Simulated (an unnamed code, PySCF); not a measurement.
System: C₂HCl₂F₂, charge 0, multiplicity 2. It need not be the lowest isomer of its formula. 
Structure (B3LYP-D3(BJ)/def2-TZVP (unnamed code) minimum search):
```
C
H 1 1.0840
C 1 1.4834 2 109.55
F 3 1.3199 1 117.74 2 -178.67
F 3 1.3276 4 111.33 1 135.93
Cl 1 1.7752 2 108.43 3 -120.50
Cl 1 1.8177 2 106.01 3 120.08
```
Charge 0, spin multiplicity 2.


Quantity: enthalpy of formation at 298 K (from the atomisation energy, B3LYP-D3(BJ)/def2-TZVP harmonic zero-point and thermal terms from PySCF, and the atoms' enthalpies of formation in the G2/97 table; no spin-orbit terms, and no core term in the frozen-core levels), in kJ/mol. Cores are frozen in the correlated levels unless marked. UHF or UKS for open shells. Spin-orbit coupling is left out. No relativistic terms. The coupled-cluster limit lacks core correlation, which all-electron functionals hold. CBS marks a two-point X^-3 extrapolation of the correlation energy; Hartree-Fock from the larger set. [CCSD(T)-MP2]/basis is that difference in the basis named.

| level | program | enthalpy of formation at 298 K (kJ/mol) |
|---|---|---|
| HF/6-31G* | unnamed code | 512.3 |
| HF/cc-pV(D+d)Z | unnamed code | 557.8 |
| PBE/def2-TZVPD | unnamed code | -460.6 |
| PBE0/def2-QZVPP | unnamed code | -358.2 |
| BHLYP-D3(BJ)/def2-TZVPD | unnamed code + dftd3 | -169.1 |
| r2SCANh-D4/def2-TZVPD | unnamed code + dftd4 | -335.9 |
| HSE06-D3(BJ)/def2-TZVPD | unnamed code + dftd3 | -373.6 |
| CAM-B3LYP-D4/def2-TZVPD | unnamed code + dftd4 | -323.6 |
| CAM-B3LYP/def2-TZVPD | unnamed code | -308.1 |
| wB97M-V/def2-TZVPD | unnamed code | -333.2 |
| B2PLYP-D4/def2-TZVPD | unnamed code + dftd4 | -293.8 |
| MP2/6-31G* | unnamed code | -217.3 |
| MP2/cc-pV(T+d)Z | unnamed code | -346.1 |
| CCSD(T)/6-31G | unnamed code | 258.8 |
| RI-MP2/CBS(cc-pV(T+d)Z,cc-pV(Q+d)Z)+[CCSD(T)-MP2]/cc-pV(T+d)Z | unnamed code | -312.0 |
